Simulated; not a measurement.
Two isomers of C4H7N: A = `CC1=C(N)C1`, B = `C=CC(=C)N`.

Program: an electronic-structure code. Geometries: PBE0-D4/def2-TZVP. ΔE: electronic, gas phase. CBS: MP2 limit from def2 TZ/QZ plus the TZ coupled-cluster correction, frozen cores. Functionals use def2-TZVPP. Each species was taken in one conformer, which may not be the lowest.

(1) Which isomer does CCSD(T)/CBS put lower? Give the gap. (Estimate.)

(2) Give E(B) − E(A) in kcal/mol with HF/def2-TZVPP, CCSD(T)/def2-SVP, MP2/def2-TZVPP, BLYP-D4, CCSD/def2-TZVPP, CCSD(T)/def2-TZVPP, ωB97M-V. (Estimate.)

(3) Does the order hold for the free energy at 298.15 K (harmonic terms from PBE0-D4)? (Best estimate.)

Largest T1 diagnostic: 0.012.

Results:

(1) The program gave: B, by 31.4 kcal/mol.

(2) Computed: HF/def2-TZVPP -32.9, CCSD(T)/def2-SVP -27.9, MP2/def2-TZVPP -27.9, BLYP-D4 -32.9, CCSD/def2-TZVPP -30.7, CCSD(T)/def2-TZVPP -31.3, ωB97M-V -28.7. None reverses the order clearly.

(3) Computed: Yes: G(B) − G(A) = -30.7 kcal/mol, for one conformer each.

The D4 term adds −0.9 kcal/mol with B3LYP and −0.4 kcal/mol with PBE0; it sums over pairs of atoms, weighted by their polarisabilities, and B3LYP, whose exchange is more repulsive, gets the larger term. From r2SCAN to r2SCAN0 (25 % exact exchange), in def2-TZVPP and without D4, E(B) − E(A) moves by +1.5 kcal/mol.

B3LYP here is the variant with VWN-RPA as its local correlation; programs differ in this.

Wall times of runs on species here (12 atoms): BLYP-D4/def2-TZVPP single point (2 runs), 1.4 to 2.1 s each; CCSD(T)/def2-SVP single point (2 runs), 3.5 to 5.5 s each; PBE0-D4/def2-TZVP relaxation (2 runs), 14 to 20 s each; PBE0-D4/def2-TZVP vibrational analysis (2 runs), 99 s to 2.4 min each. They ran on 4 threads of Arm Neoverse V1 (where recorded). Some hosts were shared, and the program was a development build.
